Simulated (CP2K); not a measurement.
# PM3 run of NH (imidogen)

Aim: the vertical electron affinity of NH (imidogen) at PM3, from 2 runs. 

The results are computed with CP2K 2026.2.

2 further runs of the same task are left out: 2 set aside as unsound or not needed.

## (1) Starting point

NH has 2 atoms, charge 0, and is taken as a triplet. As SMILES, `[NH]`. Geometry: the measured bond length.

Bond lengths: N1–H2 1.036 Å.

## (2) The energy at PM3

The input, molecule.xyz:

```xyz
2

N      0.000000     0.000000     0.000000
H      0.000000     0.000000     1.036210
```

The input, run.inp:

```
&GLOBAL
  PROJECT_NAME run
  RUN_TYPE ENERGY
  PRINT_LEVEL MEDIUM
&END GLOBAL

&FORCE_EVAL
  METHOD Quickstep
  &DFT
    MULTIPLICITY 3
    UKS T
    &QS
      METHOD PM3
      EPS_DEFAULT 1.0E-10
      &SE
        &COULOMB
          CUTOFF [angstrom] 50
          RC_RANGE [angstrom] 0
        &END COULOMB
        &EXCHANGE
          CUTOFF [angstrom] 50
          RC_RANGE [angstrom] 0
        &END EXCHANGE
      &END SE
    &END QS
    &POISSON
      PERIODIC NONE
      POISSON_SOLVER ANALYTIC
    &END POISSON
    &SCF
      SCF_GUESS ATOMIC
      EPS_SCF 1.0E-06
      MAX_SCF 80
      ADDED_MOS 2
      &DIAGONALIZATION
        ALGORITHM STANDARD
      &END DIAGONALIZATION
      &MIXING
        METHOD DIRECT_P_MIXING
        ALPHA 0.4
      &END MIXING
    &END SCF
    &PRINT
      &MOMENTS
        PERIODIC F
        REFERENCE COM
        MAX_MOMENT 1
      &END MOMENTS
      &MO ON
        ENERGIES T
        OCCUPATION_NUMBERS T
        NDIGITS 6
        &EACH
          QS_SCF 0
        &END EACH
        ADD_LAST NUMERIC
      &END MO
      &HIRSHFELD OFF
      &END HIRSHFELD
    &END PRINT
  &END DFT
  &SUBSYS
    &CELL
      ABC 12 12 13
      PERIODIC NONE
    &END CELL
    &TOPOLOGY
      COORD_FILE_NAME molecule.xyz
      COORD_FILE_FORMAT XYZ
      &CENTER_COORDINATES
      &END CENTER_COORDINATES
    &END TOPOLOGY
  &END SUBSYS
&END FORCE_EVAL
```

The run is started by

```console
$ OMP_NUM_THREADS=1 cp2k.psmp -i run.inp -o run.out
```

Output:

```text
CP2K| version string:                                       CP2K version 2026.2
 CP2K| Input file name                                                   run.inp

 GLOBAL| Basis set file name                                           BASIS_SET
 GLOBAL| Potential file name                                           POTENTIAL
 GLOBAL| Coordinate file name                                       molecule.xyz
 GLOBAL| Method name                                                        CP2K
 GLOBAL| Project name                                                        run
 GLOBAL| Run type                                                         ENERGY
 GLOBAL| FFT library                                                       FFTW3
 GLOBAL| Diagonalization library                                       ScaLAPACK
 GLOBAL| Global print level                                               MEDIUM
 GLOBAL| Total number of message passing processes                             1
 GLOBAL| Number of threads for this process                                    1
 GLOBAL| CPU model name            Intel(R) Xeon(R) Platinum 8375C CPU @ 2.90GHz

 CELL| Volume [angstrom^3]:                                          1872.000000
 CELL| Vector a [angstrom]:      12.000     0.000     0.000   |a| =    12.000000
 CELL| Vector b [angstrom]:       0.000    12.000     0.000   |b| =    12.000000
 CELL| Vector c [angstrom]:       0.000     0.000    13.000   |c| =    13.000000
 CELL| Angle (b,c), alpha [degree]:                                    90.000000
 CELL| Angle (a,c), beta  [degree]:                                    90.000000
 CELL| Angle (a,b), gamma [degree]:                                    90.000000
 CELL| Numerically orthorhombic:                                             YES
 CELL| Periodicity                                                          NONE

 GENERATE|  Preliminary Number of Bonds generated:                             0
 GENERATE|  Achieved consistency in connectivity generation.

                                   2008 - 2015

 SEMIEMPIRICAL|                             Coulomb Integral cutoff/taper values
 SEMIEMPIRICAL| Cutoff [a.u.]                                             94.486
 SEMIEMPIRICAL| Taper  [a.u.]                                             94.486
 SEMIEMPIRICAL| Range  [a.u.]                                              0.000

 SEMIEMPIRICAL|                            Exchange Integral cutoff/taper values
 SEMIEMPIRICAL| Cutoff [a.u.]                                             94.486
 SEMIEMPIRICAL| Taper  [a.u.]                                             94.486
 SEMIEMPIRICAL| Range  [a.u.]                                              0.000

 *** WARNING in qs_environment.F:2210 :: More added MOs requested than     ***
 *** available. The full set of unoccupied MOs will be used. Use           ***
 *** 'ADDED_MOS -1' to always use all available MOs and to get rid of this ***
 *** warning.                                                              ***

 ATOMIC KIND INFORMATION

  1. Atomic kind: N                                     Number of atoms:       1

     Orbital Basis Set                                           Nitrogen_STO-6G

       Number of orbital shell sets:                                           2
       Number of orbital shells:                                               2
       Number of primitive Cartesian functions:                               12
       Number of Cartesian basis functions:                                    4
       Number of spherical basis functions:                                    4
       Norm type:                                                              2

     AE Potential information for                                       Nitrogen
       Gaussian exponent of the core charge distribution:               3.555556
       Electronic configuration (s p d ...):                       2   3   0   0

  2. Atomic kind: H                                     Number of atoms:       1

     Orbital Basis Set                                           Hydrogen_STO-6G

       Number of orbital shell sets:                                           1
       Number of orbital shells:                                               1
       Number of primitive Cartesian functions:                                6
       Number of Cartesian basis functions:                                    1
       Number of spherical basis functions:                                    1
       Norm type:                                                              2

     AE Potential information for                                       Hydrogen
       Gaussian exponent of the core charge distribution:              12.500000
       Electronic configuration (s p d ...):                       1   0   0   0

 MOLECULE KIND INFORMATION

 All atoms are their own molecule, skipping detailed information

 TOTAL NUMBERS AND MAXIMUM NUMBERS

  Total number of            - Atomic kinds:                                   2
                             - Atoms:                                          2
                             - Shell sets:                                     3
                             - Shells:                                         3
                             - Primitive Cartesian functions:                 18
                             - Cartesian basis functions:                      5
                             - Spherical basis functions:                      5

  Maximum angular momentum of the orbital basis functions:                     1

 MODULE QUICKSTEP: ATOMIC COORDINATES IN ANGSTROM

   Atom Kind Element         X             Y             Z       Z(eff)     Mass
      1    1 N     7      6.000000      6.000000      5.981895   5.0000  14.0067
      2    2 H     1      6.000000      6.000000      7.018105   1.0000   1.0079

 SCF PARAMETERS         Density guess:                                    ATOMIC
                        --------------------------------------------------------
                        max_scf:                                              80
                        max_scf_history:                                       0
                        max_diis:                                              4
                        --------------------------------------------------------
                        eps_scf:                                        1.00E-06
                        eps_scf_history:                                0.00E+00
                        eps_diis:                                       1.00E-01
                        eps_eigval:                                     1.00E-05
                        --------------------------------------------------------
                        level_shift [a.u.]:                             0.000000
                        added MOs                                         1    2
                        --------------------------------------------------------
                        Mixing method:                           DIRECT_P_MIXING
                        --------------------------------------------------------
                        No outer SCF

 PW_GRID| Information for grid number                                          1
 PW_GRID| Cutoff [a.u.]                                                      1.0
 PW_GRID| spherical cutoff:                                                   NO
 PW_GRID|   Bounds   1             -6       5                Points:          12
 PW_GRID|   Bounds   2             -6       5                Points:          12
 PW_GRID|   Bounds   3             -6       5                Points:          12
 PW_GRID| Volume element (a.u.^3)   7.311         Volume (a.u.^3)     12632.8823
 PW_GRID| Grid span                                                    FULLSPACE

 POISSON| Solver                                                        ANALYTIC
 POISSON| Periodicity                                                       NONE

 Extrapolation method: initial_guess

 Spin 1

 Number of electrons:                                                          4
 Number of occupied orbitals:                                                  4
 Number of molecular orbitals:                                                 5

 Spin 2

 Number of electrons:                                                          2
 Number of occupied orbitals:                                                  2
 Number of molecular orbitals:                                                 4

 Number of orbital functions:                                                  5
 Number of independent orbital functions:                                      5

 SCF WAVEFUNCTION OPTIMIZATION

  Step     Update method      Time    Convergence         Total energy    Change
  ------------------------------------------------------------------------------
     1 P_Mix/Diag. 0.40E+00    0.0     0.62500000        -5.3176937669 -5.32E+00
     2 P_Mix/Diag. 0.40E+00    0.0     0.37500000        -5.6527547475 -3.35E-01
     3 P_Mix/Diag. 0.40E+00    0.0     0.22500000        -5.9196112847 -2.67E-01
     4 P_Mix/Diag. 0.40E+00    0.0     0.13500000        -6.1039019610 -1.84E-01
     5 P_Mix/Diag. 0.40E+00    0.0     0.08100000        -6.2233867781 -1.19E-01
     6 DIIS/Diag.  0.31E-02    0.0     0.04860000        -6.2983837312 -7.50E-02
     7 DIIS/Diag.  0.81E-03    0.0     0.00253281        -6.4159428073 -1.18E-01
     8 DIIS/Diag.  0.44E-03    0.0     0.04077268        -6.4159445462 -1.74E-06
     9 DIIS/Diag.  0.11E-01    0.0     0.04182721        -6.4150624627  8.82E-04
    10 DIIS/Diag.  0.45E-03    0.0     0.00113052        -6.4159453950 -8.83E-04
    11 DIIS/Diag.  0.28E-04    0.0     0.00005859        -6.4159464359 -1.04E-06
    12 DIIS/Diag.  0.75E-05    0.0     0.00001789        -6.4159464386 -2.68E-09
    13 DIIS/Diag.  0.18E-05    0.0     0.00000412        -6.4159464389 -2.98E-10
    14 DIIS/Diag.  0.14E-05    0.0     0.00000881        -6.4159464389 -3.56E-11
    15 DIIS/Diag.  0.48E-07    0.0     0.00000019        -6.4159464390 -2.79E-11

  *** SCF run converged in    15 steps ***

  Core-core repulsion energy [eV]:                             52.58734308520899
  Core Hamiltonian energy [eV]:                              -268.02537126947345
  Two-electron integral energy [eV]:                           81.70249366097586
  Electronic energy [eV]:                                    -227.17412443898556

  Total energy [eV]:                                         -174.58678135377656

  Atomic reference energy [eV]:                               177.84659627088655
  Heat of formation [kcal/mol]:                                75.17312377510581

 MO| ALPHA EIGENVALUES AND OCCUPATION NUMBERS
 MO|
 MO|  Index      Eigenvalue [a.u.]        Eigenvalue [eV]             Occupation
 MO|      1              -0.861377             -23.439259               1.000000
 MO|      2              -0.481025             -13.089369               1.000000
 MO|      3              -0.451217             -12.278252               1.000000
 MO|      4              -0.451217             -12.278252               1.000000
 MO|      5               0.119923               3.263264               0.000000
 MO| Sum:                                                               4.000000
 MO| E(Fermi):           -0.451217 a.u.        -12.278252 eV
 MO| Band gap:            0.571140 a.u.         15.541516 eV

 MO| BETA EIGENVALUES AND OCCUPATION NUMBERS
 MO|
 MO|  Index      Eigenvalue [a.u.]        Eigenvalue [eV]             Occupation
 MO|      1              -0.810588             -22.057233               1.000000
 MO|      2              -0.433932             -11.807892               1.000000
 MO|      3              -0.000495              -0.013462               0.000000
 MO|      4              -0.000495              -0.013462               0.000000
 MO| Sum:                                                               2.000000
 MO| E(Fermi):           -0.433932 a.u.        -11.807892 eV
 MO| Band gap:            0.433437 a.u.         11.794430 eV

 POPULATION ANALYSIS

 # Atom  Element  Kind  Atomic population (alpha,beta)   Net charge  Spin moment
      1     N        1           3.562429     1.506250    -0.068679     2.056179
      2     H        2           0.437571     0.493750     0.068679    -0.056179
 # Total charge and spin         4.000000     2.000000     0.000000

 SE_DIPOLE| Dipole type                                             non-periodic
 SE_DIPOLE| Moment [a.u.]          -0.00000000       0.00000000      -0.61964763
 SE_DIPOLE| Moment [Debye]         -0.00000000       0.00000000      -1.57498702
 SE_DIPOLE| Derivative [a.u.]       0.00000000       0.00000000       0.00000000

 ENERGY| Total FORCE_EVAL ( QS ) energy [hartree]             -6.415946438964798

 MEMORY| Estimated peak process memory [MiB]                                 187

 -------------------------------------------------------------------------------
 ----                             MULTIGRID INFO                            ----
 -------------------------------------------------------------------------------
 total grid count     :           342              cutoff [a.u.]            1.00

 -------------------------------------------------------------------------------
 -                                                                             -
 -                                T I M I N G                                  -
 -                                                                             -
 -------------------------------------------------------------------------------
 SUBROUTINE                       CALLS  ASD         SELF TIME        TOTAL TIME
                                MAXIMUM       AVERAGE  MAXIMUM  AVERAGE  MAXIMUM
 CP2K                                 1  1.0    0.004    0.004    0.047    0.047
 qs_energies                          1  2.0    0.000    0.000    0.037    0.037
 scf_env_do_scf                       1  3.0    0.000    0.000    0.036    0.036
 scf_env_do_scf_inner_loop           15  4.0    0.001    0.001    0.036    0.036
 qs_scf_new_mos                      15  5.0    0.000    0.000    0.028    0.028
 calculate_dm_sparse                 30  6.0    0.000    0.000    0.017    0.017
 cp_dbcsr_plus_fm_fm_t               30  7.0    0.000    0.000    0.017    0.017
 dbcsr_multiply_generic              30  8.0    0.001    0.001    0.012    0.012
 make_m2s                            60  9.0    0.000    0.000    0.007    0.007
 qs_ks_update_qs_env                 15  5.0    0.000    0.000    0.006    0.006
 rebuild_ks_matrix                   15  6.0    0.000    0.000    0.006    0.006
 build_se_fock_matrix                15  7.0    0.000    0.000    0.005    0.005
 dbcsr_complete_redistribute         90  8.3    0.002    0.002    0.005    0.005
 build_fock_matrix_coulomb           15  8.0    0.000    0.000    0.005    0.005
 copy_dbcsr_to_fm                    30  6.0    0.000    0.000    0.004    0.004
 -------------------------------------------------------------------------------

 -------------------------------------------------------------------------------
```

It took 0.91 s on 1 thread of Intel Xeon Platinum 8375C at 2.90GHz (Ice Lake), shared host; peak memory 0.19 GiB.

(Part 1 of 2 ends here.)
